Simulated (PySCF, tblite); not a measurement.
# CH₂AlLi: diradical character, part 3 of 4

tblite 0.8.0 and PySCF 2.14.0. Atoms count from 0. The steps go on from the part before.

## (12) Diradical character: HF/def2-TZVP, geometry of multiplicity 1

The job: settings as JSON, then the geometry in Å.

```
{"job": {"kind": "bs", "xc": "HF", "basis": "def2-TZVP", "rks": true, "grid": 1}, "charge": 0, "high_spin_multiplicity": 3}
C      1.119439    -0.006434    -0.007056
Li     3.028857    -0.004692    -0.010008
Al    -0.807767     0.001783    -0.004927
H     -1.652499     1.368368    -0.035480
H     -1.670787    -1.353321     0.023100
```

With the program's defaults for keys left out, this is: HF/def2-TZVP high-spin, broken-symmetry and restricted single points, gas phase.

Standard output:

```text
high-spin state, multiplicity 3
final grid: 44696 points
cycle   1  E = -288.2746148785  dE = -4.003e-01  |g| = 1.640e-01  |ddm| = 1.163e+00
cycle   2  E = -288.3071295722  dE = -3.251e-02  |g| = 5.812e-02  |ddm| = 2.760e-01
cycle   3  E = -288.3122188470  dE = -5.089e-03  |g| = 1.448e-02  |ddm| = 1.279e-01
cycle   4  E = -288.3125438003  dE = -3.250e-04  |g| = 6.911e-03  |ddm| = 2.350e-02
cycle   5  E = -288.3126474117  dE = -1.036e-04  |g| = 3.150e-03  |ddm| = 1.482e-02
cycle   6  E = -288.3126758057  dE = -2.839e-05  |g| = 1.608e-03  |ddm| = 7.776e-03
cycle   7  E = -288.3126852596  dE = -9.454e-06  |g| = 6.173e-04  |ddm| = 5.804e-03
cycle   8  E = -288.3126869376  dE = -1.678e-06  |g| = 2.035e-04  |ddm| = 2.940e-03
cycle   9  E = -288.3126871073  dE = -1.697e-07  |g| = 6.974e-05  |ddm| = 9.605e-04
cycle  10  E = -288.3126871246  dE = -1.733e-08  |g| = 2.338e-05  |ddm| = 2.868e-04
cycle  11  E = -288.3126871264  dE = -1.792e-09  |g| = 9.859e-06  |ddm| = 7.746e-05
converged SCF energy = -288.3126871264

broken-symmetry state, M_S = 0, start: spins of the second site flipped
final grid: 21560 points
cycle   1  E = -288.2946571075  dE = -8.344e-03  |g| = 3.325e-02  |ddm| = 6.191e-02
cycle   2  E = -288.2955028542  dE = -8.457e-04  |g| = 1.108e-02  |ddm| = 2.347e-02
cycle   3  E = -288.2956325900  dE = -1.297e-04  |g| = 3.577e-03  |ddm| = 1.238e-02
cycle   4  E = -288.2956477847  dE = -1.519e-05  |g| = 1.779e-03  |ddm| = 4.061e-03
cycle   5  E = -288.2956603295  dE = -1.254e-05  |g| = 6.648e-04  |ddm| = 6.034e-03
cycle   6  E = -288.2956623076  dE = -1.978e-06  |g| = 2.149e-04  |ddm| = 2.855e-03
cycle   7  E = -288.2956624636  dE = -1.560e-07  |g| = 1.168e-04  |ddm| = 6.125e-04
cycle   8  E = -288.2956625214  dE = -5.787e-08  |g| = 4.660e-05  |ddm| = 4.701e-04
cycle   9  E = -288.2956625325  dE = -1.105e-08  |g| = 2.913e-05  |ddm| = 1.837e-04
cycle  10  E = -288.2956625369  dE = -4.395e-09  |g| = 2.731e-05  |ddm| = 6.138e-05
converged SCF energy = -288.2956625369

<S^2> high spin = 2.0129, broken symmetry = 1.0145
E(HS) - E(BS) = -3736.47 cm-1
J_noodleman = 3736.47 cm-1
J_unprojected = 1868.23 cm-1
J_yamaguchi = 3742.69 cm-1

restricted closed-shell singlet
final grid: 21560 points
cycle   1  E = -288.2616804454  dE = -4.181e-03  |g| = 2.780e-02  |ddm| = 9.400e-02
cycle   2  E = -288.2625139790  dE = -8.335e-04  |g| = 1.440e-02  |ddm| = 4.451e-02
cycle   3  E = -288.2628663618  dE = -3.524e-04  |g| = 5.431e-03  |ddm| = 4.089e-02
cycle   4  E = -288.2629031973  dE = -3.684e-05  |g| = 1.467e-03  |ddm| = 1.605e-02
cycle   5  E = -288.2629048288  dE = -1.632e-06  |g| = 3.263e-04  |ddm| = 2.593e-03
cycle   6  E = -288.2629049613  dE = -1.324e-07  |g| = 1.104e-04  |ddm| = 8.497e-04
cycle   7  E = -288.2629049750  dE = -1.376e-08  |g| = 2.151e-05  |ddm| = 3.006e-04
cycle   8  E = -288.2629049757  dE = -6.810e-10  |g| = 6.470e-06  |ddm| = 6.507e-05
converged SCF energy = -288.2629049757
```

Run time: 1.4 s. Hardware: 1 thread of Arm Neoverse N1, shared host; peak memory 0.35 GiB.

From this job:

```csv
quantity,value
J (Yamaguchi),3743 cm⁻¹
"low less high spin, projected",21.5 kcal/mol
closed shell less high spin (no spin gap: the broken-symmetry state lies far lower),31.2 kcal/mol
```

## (13) Diradical character: LC-wPBE/def2-TZVP, geometry of multiplicity 1

The job: settings as JSON, then the geometry in Å.

```
{"job": {"kind": "bs", "xc": "LC-wPBE", "basis": "def2-TZVP", "rks": true, "grid": 1}, "charge": 0, "high_spin_multiplicity": 3}
C      1.119439    -0.006434    -0.007056
Li     3.028857    -0.004692    -0.010008
Al    -0.807767     0.001783    -0.004927
H     -1.652499     1.368368    -0.035480
H     -1.670787    -1.353321     0.023100
```

Level: LC-wPBE/def2-TZVP high-spin, broken-symmetry and restricted single points, gas phase.

Standard output:

```text
high-spin state, multiplicity 3
final grid: 21560 points
cycle   1  E = -288.9983136606  dE = -1.379e-02  |g| = 2.689e-02  |ddm| = 1.410e-01
cycle   2  E = -288.9986964030  dE = -3.827e-04  |g| = 1.079e-02  |ddm| = 2.695e-02
cycle   3  E = -288.9987595426  dE = -6.314e-05  |g| = 3.860e-03  |ddm| = 1.031e-02
cycle   4  E = -288.9987780964  dE = -1.855e-05  |g| = 1.280e-03  |ddm| = 5.721e-03
cycle   5  E = -288.9987822782  dE = -4.182e-06  |g| = 5.471e-04  |ddm| = 3.191e-03
cycle   6  E = -288.9987832343  dE = -9.560e-07  |g| = 2.211e-04  |ddm| = 1.483e-03
cycle   7  E = -288.9987834043  dE = -1.700e-07  |g| = 4.325e-05  |ddm| = 8.450e-04
cycle   8  E = -288.9987834657  dE = -6.140e-08  |g| = 1.135e-05  |ddm| = 1.693e-04
cycle   9  E = -288.9987834661  dE = -4.313e-10  |g| = 3.152e-06  |ddm| = 4.432e-05
converged SCF energy = -288.9987834661

broken-symmetry state, M_S = 0, start: spins of the second site flipped
final grid: 21560 points
cycle   1  E = -288.9863516421  dE = -4.087e-03  |g| = 2.101e-02  |ddm| = 4.407e-02
cycle   2  E = -288.9866958586  dE = -3.442e-04  |g| = 7.034e-03  |ddm| = 1.665e-02
cycle   3  E = -288.9867375835  dE = -4.172e-05  |g| = 4.057e-03  |ddm| = 8.435e-03
cycle   4  E = -288.9867496931  dE = -1.211e-05  |g| = 8.036e-04  |ddm| = 3.819e-03
cycle   5  E = -288.9867520752  dE = -2.382e-06  |g| = 2.938e-04  |ddm| = 2.632e-03
cycle   6  E = -288.9867523620  dE = -2.869e-07  |g| = 1.209e-04  |ddm| = 8.574e-04
cycle   7  E = -288.9867524265  dE = -6.452e-08  |g| = 6.130e-05  |ddm| = 3.715e-04
cycle   8  E = -288.9867524626  dE = -3.606e-08  |g| = 5.422e-05  |ddm| = 1.910e-04
cycle   9  E = -288.9867524886  dE = -2.598e-08  |g| = 5.341e-05  |ddm| = 1.540e-04
cycle  10  E = -288.9867525048  dE = -1.618e-08  |g| = 5.355e-05  |ddm| = 9.532e-05
cycle  11  E = -288.9867524866  dE =  1.820e-08  |g| = 5.325e-05  |ddm| = 1.070e-04
cycle  12  E = -288.9867522956  dE =  1.910e-07  |g| = 4.974e-05  |ddm| = 1.178e-03
cycle  13  E = -288.9867515773  dE =  7.182e-07  |g| = 3.502e-05  |ddm| = 4.871e-03
cycle  14  E = -288.9867512304  dE =  3.469e-07  |g| = 2.379e-05  |ddm| = 6.064e-03
cycle  15  E = -288.9867512058  dE =  2.464e-08  |g| = 1.483e-05  |ddm| = 6.958e-04
cycle  16  E = -288.9867511920  dE =  1.383e-08  |g| = 2.571e-06  |ddm| = 2.060e-03
cycle  17  E = -288.9867511917  dE =  2.585e-10  |g| = 1.451e-06  |ddm| = 1.968e-04
converged SCF energy = -288.9867511917

<S^2> high spin = 2.0050, broken symmetry = 1.0074
E(HS) - E(BS) = -2640.78 cm-1
J_noodleman = 2640.78 cm-1
J_unprojected = 1320.39 cm-1
J_yamaguchi = 2647.12 cm-1

restricted closed-shell singlet
final grid: 21560 points
cycle   1  E = -288.9604882338  dE = -3.503e-03  |g| = 2.101e-02  |ddm| = 8.919e-02
cycle   2  E = -288.9609852883  dE = -4.971e-04  |g| = 9.665e-03  |ddm| = 3.467e-02
cycle   3  E = -288.9611178696  dE = -1.326e-04  |g| = 4.580e-03  |ddm| = 2.176e-02
cycle   4  E = -288.9611410172  dE = -2.315e-05  |g| = 8.043e-04  |ddm| = 1.155e-02
cycle   5  E = -288.9611419912  dE = -9.739e-07  |g| = 3.472e-04  |ddm| = 2.407e-03
cycle   6  E = -288.9611421072  dE = -1.160e-07  |g| = 1.513e-04  |ddm| = 8.577e-04
cycle   7  E = -288.9611421299  dE = -2.270e-08  |g| = 3.892e-05  |ddm| = 3.517e-04
cycle   8  E = -288.9611421328  dE = -2.883e-09  |g| = 7.852e-06  |ddm| = 1.567e-04
converged SCF energy = -288.9611421328
```

It took 12 s on 1 thread of Arm Neoverse N1, shared host; peak memory 0.35 GiB.

Key values:

```csv
quantity,value
J (Yamaguchi),2647 cm⁻¹
"low less high spin, projected",15.2 kcal/mol
closed shell less high spin (no spin gap: the broken-symmetry state lies far lower),23.6 kcal/mol
```

## (14) Diradical character: PBE/def2-TZVP, geometry of multiplicity 1

The job: settings as JSON, then the geometry in Å.

```
{"job": {"kind": "bs", "xc": "PBE", "basis": "def2-TZVP", "rks": true, "grid": 1}, "charge": 0, "high_spin_multiplicity": 3}
C      1.119439    -0.006434    -0.007056
Li     3.028857    -0.004692    -0.010008
Al    -0.807767     0.001783    -0.004927
H     -1.652499     1.368368    -0.035480
H     -1.670787    -1.353321     0.023100
```

Method: PBE/def2-TZVP high-spin, broken-symmetry and restricted single points, gas phase.

Standard output:

```text
high-spin state, multiplicity 3
final grid: 21560 points
cycle   1  E = -288.9055768190  dE = -2.223e-02  |g| = 4.021e-02  |ddm| = 3.093e-01
cycle   2  E = -288.9037939007  dE =  1.783e-03  |g| = 6.423e-02  |ddm| = 1.256e-01
cycle   3  E = -288.9066233486  dE = -2.829e-03  |g| = 1.395e-02  |ddm| = 7.720e-02
cycle   4  E = -288.9067586822  dE = -1.353e-04  |g| = 3.660e-03  |ddm| = 2.030e-02
cycle   5  E = -288.9067684075  dE = -9.725e-06  |g| = 4.822e-04  |ddm| = 4.657e-03
cycle   6  E = -288.9067685119  dE = -1.044e-07  |g| = 1.689e-04  |ddm| = 6.158e-04
cycle   7  E = -288.9067685371  dE = -2.518e-08  |g| = 2.319e-05  |ddm| = 2.903e-04
cycle   8  E = -288.9067685376  dE = -5.524e-10  |g| = 7.785e-06  |ddm| = 4.855e-05
converged SCF energy = -288.9067685376

broken-symmetry state, M_S = 0, start: spins of the second site flipped
final grid: 21560 points
cycle   1  E = -288.8958009440  dE = -3.110e-03  |g| = 1.933e-02  |ddm| = 5.970e-02
cycle   2  E = -288.8948559219  dE =  9.450e-04  |g| = 4.161e-02  |ddm| = 5.907e-02
cycle   3  E = -288.8960826439  dE = -1.227e-03  |g| = 1.730e-03  |ddm| = 4.175e-02
cycle   4  E = -288.8960845987  dE = -1.955e-06  |g| = 9.414e-04  |ddm| = 3.575e-03
cycle   5  E = -288.8960856796  dE = -1.081e-06  |g| = 1.154e-04  |ddm| = 1.500e-03
cycle   6  E = -288.8960856914  dE = -1.183e-08  |g| = 2.160e-05  |ddm| = 1.657e-04
cycle   7  E = -288.8960856918  dE = -4.568e-10  |g| = 6.520e-06  |ddm| = 3.970e-05
converged SCF energy = -288.8960856918

<S^2> high spin = 2.0048, broken symmetry = 1.0050
E(HS) - E(BS) = -2344.61 cm-1
J_noodleman = 2344.61 cm-1
J_unprojected = 1172.31 cm-1
J_yamaguchi = 2345.18 cm-1

restricted closed-shell singlet
final grid: 21560 points
cycle   1  E = -288.8312166966  dE =  4.227e-02  |g| = 1.629e-01  |ddm| = 1.174e+00
cycle   2  E = -288.8363982661  dE = -5.182e-03  |g| = 3.411e-01  |ddm| = 1.198e+00
cycle   3  E = -288.8742400618  dE = -3.784e-02  |g| = 1.124e-01  |ddm| = 3.469e-01
cycle   4  E = -288.8754411459  dE = -1.201e-03  |g| = 9.782e-02  |ddm| = 1.415e-01
cycle   5  E = -288.8784274711  dE = -2.986e-03  |g| = 4.061e-02  |ddm| = 6.495e-02
cycle   6  E = -288.8321457578  dE =  4.628e-02  |g| = 1.532e-01  |ddm| = 1.160e+00
cycle   7  E = -288.8321482493  dE = -2.492e-06  |g| = 1.532e-01  |ddm| = 4.070e-05
cycle   8  E = -288.8789187453  dE = -4.677e-02  |g| = 8.225e-03  |ddm| = 1.159e+00
cycle   9  E = -288.8630084453  dE =  1.591e-02  |g| = 8.569e-02  |ddm| = 7.553e-01
cycle  10  E = -288.8682035113  dE = -5.195e-03  |g| = 6.781e-02  |ddm| = 1.441e-01
cycle  11  E = -288.8766346967  dE = -8.431e-03  |g| = 3.041e-02  |ddm| = 8.233e-01
cycle  12  E = -288.8788051270  dE = -2.170e-03  |g| = 1.056e-02  |ddm| = 2.069e-01
cycle  13  E = -288.8772965370  dE =  1.509e-03  |g| = 2.587e-02  |ddm| = 1.634e-01
cycle  14  E = -288.8784929867  dE = -1.196e-03  |g| = 1.481e-02  |ddm| = 1.119e-01
cycle  15  E = -288.8778317284  dE =  6.613e-04  |g| = 2.162e-02  |ddm| = 6.960e-02
cycle  16  E = -288.8767783554  dE =  1.053e-03  |g| = 2.944e-02  |ddm| = 4.691e-01
cycle  17  E = -288.8754231826  dE =  1.355e-03  |g| = 3.742e-02  |ddm| = 7.628e-02
cycle  18  E = -288.8789815391  dE = -3.558e-03  |g| = 5.054e-03  |ddm| = 3.267e-01
cycle  19  E = -288.8328028900  dE =  4.618e-02  |g| = 1.518e-01  |ddm| = 1.150e+00
cycle  20  E = -288.8789606666  dE = -4.616e-02  |g| = 5.319e-03  |ddm| = 1.148e+00
cycle  21  E = -288.8333829620  dE =  4.558e-02  |g| = 1.502e-01  |ddm| = 1.141e+00
cycle  22  E = -288.8785521597  dE = -4.517e-02  |g| = 1.349e-02  |ddm| = 1.158e+00
cycle  23  E = -288.8334967669  dE =  4.506e-02  |g| = 1.498e-01  |ddm| = 1.158e+00
cycle  24  E = -288.8790027412  dE = -4.551e-02  |g| = 3.477e-03  |ddm| = 1.146e+00
cycle  25  E = -288.8789903486  dE =  1.239e-05  |g| = 3.926e-03  |ddm| = 2.206e-02
cycle  26  E = -288.8785331687  dE =  4.572e-04  |g| = 1.371e-02  |ddm| = 1.070e-01
cycle  27  E = -288.8789760201  dE = -4.429e-04  |g| = 4.973e-03  |ddm| = 9.821e-02
cycle  28  E = -288.8789220964  dE =  5.392e-05  |g| = 6.697e-03  |ddm| = 2.279e-02
cycle  29  E = -288.8320527958  dE =  4.687e-02  |g| = 1.540e-01  |ddm| = 1.159e+00
cycle  30  E = -288.8320484775  dE =  4.318e-06  |g| = 1.540e-01  |ddm| = 3.323e-04
cycle  31  E = -288.8326732532  dE = -6.248e-04  |g| = 1.519e-01  |ddm| = 9.160e-02
cycle  32  E = -288.8349033925  dE = -2.230e-03  |g| = 1.476e-01  |ddm| = 1.463e-01
cycle  33  E = -288.8325586200  dE =  2.345e-03  |g| = 1.516e-01  |ddm| = 3.406e-01
cycle  34  E = -288.8324182400  dE =  1.404e-04  |g| = 1.513e-01  |ddm| = 1.354e-01
cycle  35  E = -288.8789092882  dE = -4.649e-02  |g| = 7.653e-03  |ddm| = 1.155e+00
SCF not converged, last energy = -288.8789092882
restart with level shift 0.3
final grid: 21560 points
cycle   1  E = -288.8773395756  dE = -3.849e-03  |g| = 2.601e-02  |ddm| = 8.998e-02
cycle   2  E = -288.8782530125  dE = -9.134e-04  |g| = 1.686e-02  |ddm| = 3.892e-02
cycle   3  E = -288.8786468364  dE = -3.938e-04  |g| = 1.037e-02  |ddm| = 2.718e-02
cycle   4  E = -288.8788236155  dE = -1.768e-04  |g| = 6.905e-03  |ddm| = 1.805e-02
cycle   5  E = -288.8789129208  dE = -8.931e-05  |g| = 4.903e-03  |ddm| = 1.207e-02
cycle   6  E = -288.8789582156  dE = -4.529e-05  |g| = 3.579e-03  |ddm| = 8.434e-03
cycle   7  E = -288.8789803543  dE = -2.214e-05  |g| = 2.772e-03  |ddm| = 5.843e-03
cycle   8  E = -288.8789923351  dE = -1.198e-05  |g| = 2.147e-03  |ddm| = 3.915e-03
cycle   9  E = -288.8789988473  dE = -6.512e-06  |g| = 1.602e-03  |ddm| = 2.790e-03
cycle  10  E = -288.8790022985  dE = -3.451e-06  |g| = 1.265e-03  |ddm| = 1.973e-03
cycle  11  E = -288.8790042963  dE = -1.998e-06  |g| = 9.486e-04  |ddm| = 1.412e-03
cycle  12  E = -288.8790053566  dE = -1.060e-06  |g| = 7.433e-04  |ddm| = 1.037e-03
cycle  13  E = -288.8790059634  dE = -6.068e-07  |g| = 5.758e-04  |ddm| = 7.427e-04
cycle  14  E = -288.8790063083  dE = -3.449e-07  |g| = 4.470e-04  |ddm| = 5.446e-04
cycle  15  E = -288.8790065010  dE = -1.927e-07  |g| = 3.535e-04  |ddm| = 4.074e-04
cycle  16  E = -288.8790066112  dE = -1.102e-07  |g| = 2.820e-04  |ddm| = 3.014e-04
cycle  17  E = -288.8790066760  dE = -6.482e-08  |g| = 2.231e-04  |ddm| = 2.236e-04
cycle  18  E = -288.8790067146  dE = -3.863e-08  |g| = 1.713e-04  |ddm| = 1.659e-04
cycle  19  E = -288.8790067373  dE = -2.266e-08  |g| = 1.295e-04  |ddm| = 1.252e-04
cycle  20  E = -288.8790067501  dE = -1.281e-08  |g| = 1.002e-04  |ddm| = 9.383e-05
cycle  21  E = -288.8790067574  dE = -7.345e-09  |g| = 7.839e-05  |ddm| = 7.069e-05
level shift removed, Fock matrix diagonalised once more
converged SCF energy = -288.8790067574
```

It took 17 s on 1 thread of Arm Neoverse N1, shared host; peak memory 0.35 GiB.

In short:

```csv
quantity,value
J (Yamaguchi),2345 cm⁻¹
"low less high spin, projected",13.4 kcal/mol
closed shell less high spin (no spin gap: the broken-symmetry state lies far lower),17.4 kcal/mol
```

## (15) Diradical character: CASSCF and SC-NEVPT2/pcseg-1 (2,2), geometry of multiplicity 1

The job: settings as JSON, then the geometry in Å.

```
{"job": {"kind": "cas", "basis": "pcseg-1", "active": "magnetic", "x2c": false, "fc": false}, "charge": 0, "high_spin_multiplicity": 3}
C      1.119439    -0.006434    -0.007056
Li     3.028857    -0.004692    -0.010008
Al    -0.807767     0.001783    -0.004927
H     -1.652499     1.368368    -0.035480
H     -1.670787    -1.353321     0.023100
```

Method: CASSCF and SC-NEVPT2/pcseg-1 spin states, gas phase.

Standard output:

```text
start orbitals: natural orbitals of the high-spin HF determinant (converged)
active space: 2 electrons in 2 orbitals, 11 closed; orbitals optimised for multiplicities 3 1
macro   0  E = -288.2300379903  dE =  0.000e+00  |g| = 4.054e-02
macro   1  E = -288.2306666785  dE = -6.287e-04  |g| = 2.420e-02
macro   2  E = -288.2309362633  dE = -2.696e-04  |g| = 8.356e-03
macro   3  E = -288.2309472129  dE = -1.095e-05  |g| = 2.787e-03
macro   4  E = -288.2309491624  dE = -1.949e-06  |g| = 5.320e-04
macro   5  E = -288.2309492290  dE = -6.660e-08  |g| = 1.568e-04
CASSCF converged, mean energy = -288.2309492290
2S+1 = 3  root 0  E(CAS) = -288.24900436  E(NEVPT2) = -288.41197094  occupations 1.000 1.000
2S+1 = 1  root 0  E(CAS) = -288.21289410  E(NEVPT2) = -288.38090442  occupations 1.627 0.373
2S+1 = 1  root 1  E(CAS) = -288.20844373  E(NEVPT2) = -288.37452187  occupations 1.000 1.000
2S+1 = 1  root 2  E(CAS) = -288.16085104  E(NEVPT2) = -288.33588285  occupations 1.627 0.373
D(spin-spin) = 0.4795 cm-1, E/D = 0.014
D(spin-orbit) = 0.0315 cm-1, D(total) = 0.5109 cm-1, E/D = 0.014
```

It took 1 s on 1 thread of Arm Neoverse N1, shared host; peak memory 0.35 GiB.

From this job:

```csv
quantity,value
J (CASSCF),3963 cm⁻¹
J (NEVPT2),3409 cm⁻¹
low less high spin (NEVPT2),19.5 kcal/mol
diradical index y0,0.37
zero-field D,0.511 cm⁻¹
```

[end of part 3 of 4]
